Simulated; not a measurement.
# Lattice constant a of bcc Ca (high-temperature phase) at several levels of theory

No measured value is used here.

```json
[
 {"level (code)": "LDA", "value (Å)": "4.217"},
 {"level (code)": "PBE", "value (Å)": "4.384"},
 {"level (code)": "rVV10", "value (Å)": "4.331"},
 {"level (code)": "r²SCAN", "value (Å)": "4.425"},
 {"level (code)": "PBE0", "value (Å)": "4.458"}
]
```

LDA, PBE, rVV10, r²SCAN, PBE0: symmetry holds this phase in the static calculation, where it need not be a minimum. Cutoffs and k meshes differ between the levels. The program's density-functional and Hartree–Fock values are scalar-relativistic unless marked +SOC, with PAW data made under PBE.

The program is a quantum-chemistry and plane-wave code.
